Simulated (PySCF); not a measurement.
**triplet C3H5N: levels of theory compared**

Wanted: a comparison of 6 runs (UHF/STO-3G, UHF/3-21G, UB3LYP/6-31G*, U-wB97M-V/def2-SVPD, UB2PLYP/def2-SVPD, USCS-MP2/def2-SVPD) of triplet C3H5N. The job is set up through a Python script.

The calculation is run with PySCF 2.14.0.

1 further run of the same task is left out (set aside as unsound or not needed).

## Step 1: The structure to begin with

C3H5N: 9 atoms, total charge 0, spin state triplet. As SMILES of the parent species, `CCC#N`. The shape is that of a PBE0-D4/def2-TZVP optimisation. That shape belongs to the parent species and isn't relaxed for this state.

Bond lengths: C1–C2 1.526 Å, C2–C3 1.455 Å, C3–N4 1.150 Å, C1–H5 1.091 Å, C1–H6 1.091 Å, C1–H7 1.091 Å, C2–H8 1.094 Å, C2–H9 1.094 Å. Some angles: C1–C2–C3 112.4°, C2–C3–N4 179.0°, C1–C2–H8 110.8°, C1–C2–H9 110.8°, C3–C2–H8 108.0°, C3–C2–H9 108.0°, C2–C1–H5 110.9°, C2–C1–H6 109.9°, C2–C1–H7 110.9°, H8–C2–H9 106.7°.

## Step 2: The energy at UHF/STO-3G (run 1)

input.py reads:

```python
from pyscf import gto

mol = gto.M(
    atom=[
    ('C', (-0.406530, 0.827960, -0.438170)),
    ('C', (-0.117130, -0.318420, 0.526230)),
    ('C', (0.980750, -1.159530, 0.075140)),
    ('N', (1.850440, -1.812720, -0.296990)),
    ('H', (-0.677880, 0.448780, -1.424000)),
    ('H', (-1.233850, 1.430130, -0.060230)),
    ('H', (0.466080, 1.472300, -0.550620)),
    ('H', (-0.999220, -0.953050, 0.650040)),
    ('H', (0.137320, 0.064530, 1.518590)),
],
    spin=2,
    max_memory=1860,
    verbose=3,
    basis='sto-3g',
)

mf = mol.UHF()
mf.conv_tol = 1e-10
mf.kernel()
if not mf.converged:
    mf = mf.newton().run(mf.mo_coeff, mf.mo_occ)

etot = mf.e_tot
print(f'total energy: {etot:.8f} hartree')
```

On the command line:

```sh
$ OMP_NUM_THREADS=1 python input.py
```

The log of the run:

```text
WARN: HOMO 0.209333338537996 >= LUMO -0.313423993391591

converged SCF energy = -168.571116489638  <S^2> = 2.010824  2S+1 = 3.0072074
total energy: -168.57111649 hartree
```

Run time: 1.3 s. Hardware: 1 thread of Arm Neoverse V1, shared host; peak memory 0.11 GiB.

## Step 3: A single-point energy at UHF/3-21G (run 2)

start.xyz reads:

```xyz
9

C     -0.406530     0.827960    -0.438170
C     -0.117130    -0.318420     0.526230
C      0.980750    -1.159530     0.075140
N      1.850440    -1.812720    -0.296990
H     -0.677880     0.448780    -1.424000
H     -1.233850     1.430130    -0.060230
H      0.466080     1.472300    -0.550620
H     -0.999220    -0.953050     0.650040
H      0.137320     0.064530     1.518590
```

job.py reads:

```python
from pyscf import gto

system = gto.M(
    atom='start.xyz',
    max_memory=1860,
    verbose=3,
    basis='3-21g',
    spin=2,
)

mf = system.UHF()
mf.conv_tol = 1e-10
mf.kernel()
if not mf.converged:
    mf = mf.newton().run(mf.mo_coeff, mf.mo_occ)

e_final = mf.e_tot
print('Final energy', e_final)
```

On the command line:

```sh
$ OMP_NUM_THREADS=1 python job.py
```

The log of the run:

```text
WARN: HOMO 0.101654966995375 >= LUMO -0.349327152801214

WARN: HOMO -0.11884045042949 >= LUMO -0.135583239471657

converged SCF energy = -169.755406392291  <S^2> = 2.0158677  2S+1 = 3.0105599
Final energy -169.75540639229055
```

It took 1.1 s on 1 thread of Arm Neoverse V1, shared host; peak memory 0.12 GiB.

Run 3 isn't shown in full; the table further down has it.

## Step 4: The energy at U-wB97M-V/def2-SVPD (run 4)

input.xyz reads:

```xyz
9

C     -0.406530     0.827960    -0.438170
C     -0.117130    -0.318420     0.526230
C      0.980750    -1.159530     0.075140
N      1.850440    -1.812720    -0.296990
H     -0.677880     0.448780    -1.424000
H     -1.233850     1.430130    -0.060230
H      0.466080     1.472300    -0.550620
H     -0.999220    -0.953050     0.650040
H      0.137320     0.064530     1.518590
```

calc.py reads:

```python
from pyscf import gto, dft

system = gto.Mole()
system.atom = 'input.xyz'
system.spin = 2
system.max_memory = 1860
system.basis = 'def2-svpd'
system.verbose = 4
system.charge = 0
system.build()

mf = dft.UKS(system)
mf.xc = 'wb97m-v'
mf.nlcgrids.level = 1
mf.conv_tol = 1e-10
mf.grids.level = 5
mf.kernel()
if not mf.converged:
    mf = mf.newton().run(mf.mo_coeff, mf.mo_occ)

energy = mf.e_tot
print('E = %.10f Eh' % energy)
```

On the command line:

```sh
$ OMP_NUM_THREADS=1 python calc.py
```

The log of the run:

```text
PySCF version 2.14.0

[... 74 lines left out ...]
WARN: HOMO -0.115514549496136 >= LUMO -0.215175066445482
[... 11 lines left out ...]
WARN: HOMO -0.13923784444545 >= LUMO -0.188619763742329
[... 11 lines left out ...]
WARN: HOMO -0.15628267022709 >= LUMO -0.162960458361749
[... 11 lines left out ...]
WARN: HOMO -0.158487720969063 >= LUMO -0.160248092792043
[... 11 lines left out ...]
WARN: HOMO -0.15914553780331 >= LUMO -0.158186222815422
[... 64 lines left out ...]
converged SCF energy = -171.586824990765  <S^2> = 2.005512  2S+1 = 3.0036724
E = -171.5868249908 Eh
```

Wall time 6.6 min (1 thread of Arm Neoverse V1, shared host); peak memory 0.75 GiB.

Run 5 isn't shown in full; the table further down has it.

## Step 5: The energy at USCS-MP2/def2-SVPD (run 6)

input.py reads:

```python
from pyscf import gto, mp

mol = gto.Mole()
mol.atom = '''
C   -0.406530   0.827960  -0.438170
C   -0.117130  -0.318420   0.526230
C    0.980750  -1.159530   0.075140
N    1.850440  -1.812720  -0.296990
H   -0.677880   0.448780  -1.424000
H   -1.233850   1.430130  -0.060230
H    0.466080   1.472300  -0.550620
H   -0.999220  -0.953050   0.650040
H    0.137320   0.064530   1.518590
'''
mol.spin = 2
mol.max_memory = 1860
mol.charge = 0
mol.verbose = 3
mol.basis = 'def2-svpd'
mol.build()

calc0 = mol.UHF()
calc0.conv_tol = 1e-10
calc0.kernel()
if not calc0.converged:
    calc0 = calc0.newton().run(calc0.mo_coeff, calc0.mo_occ)

pt = mp.MP2(calc0, frozen=4).run()
energy = calc0.e_tot + 1.2 * pt.e_corr_os + pt.e_corr_ss / 3
print('E = %.10f Eh' % energy)
```

On the command line:

```sh
$ OMP_NUM_THREADS=1 python input.py
```

The log of the run:

```text
WARN: HOMO 0.0621652521876306 >= LUMO -0.356668783500844

WARN: HOMO -0.134617600727237 >= LUMO -0.267319233704602

WARN: HOMO -0.114198722960824 >= LUMO -0.196597396107304

WARN: HOMO -0.121406386938669 >= LUMO -0.133045145658627

converged SCF energy = -170.593115685409  <S^2> = 2.022833  2S+1 = 3.0151836
E(UMP2) = -171.115469431703  E_corr = -0.522353746294424
E(SCS-UMP2) = -171.11196384207  E_corr = -0.518848156661062
E = -171.1119638421 Eh
```

Run time: 11 s. Hardware: 1 thread of Arm Neoverse V1, shared host; peak memory 0.41 GiB.

## Step 6: The series

```tsv
run	level	integration grid	nlc grid	energy (Eh)	dipole moment (D) of the reference	HOMO energy (eV)	LUMO energy (eV)	wall time
1	UHF/STO-3G	–	–	-168.571116	2.72	-3.47	2.39	1.3 s
2	UHF/3-21G	–	–	-169.755406	3.15	-5.36	-0.54	1.1 s
3	UB3LYP/6-31G* (spherical functions)	5	–	-171.789171	2.89	-1.57	–	34 s
4	U-wB97M-V/def2-SVPD	5	1	-171.586825	2.96	-4.33	-4.29	6.6 min
5	UB2PLYP/def2-SVPD	5	–	-171.481549	3.02	-3.46	–	82 s
6	USCS-MP2/def2-SVPD	–	–	-171.111964	3.26	-5.63	-0.81	11 s
```

## Step 7: Results

| quantity | value |
| --- | --- |
| run 6: total energy | -171.11196 Eh |
| run 6: dipole moment (Hartree–Fock density) | 3.26 D |
| run 6: HOMO energy (Hartree–Fock orbitals) (highest over α and β) | -5.63 eV |
| run 6: LUMO energy (Hartree–Fock orbitals) (lowest over α and β) | -0.81 eV |
| run 6: correlation energy (4 core orbitals frozen) | -518.8 mEh |
| run 6: ⟨S²⟩ of the reference determinant | 2.023 |

What this shows: Over runs 1, 2, 3, 4, 5 the dipole moment (its size) runs from 2.72 D (UHF/STO-3G) to 3.15 D (UHF/3-21G). Totals of different functionals can't be ranked against each other. In run 1 the basis is minimal, so the values are rough. All runs together took 8.8 min, the longest 6.6 min.
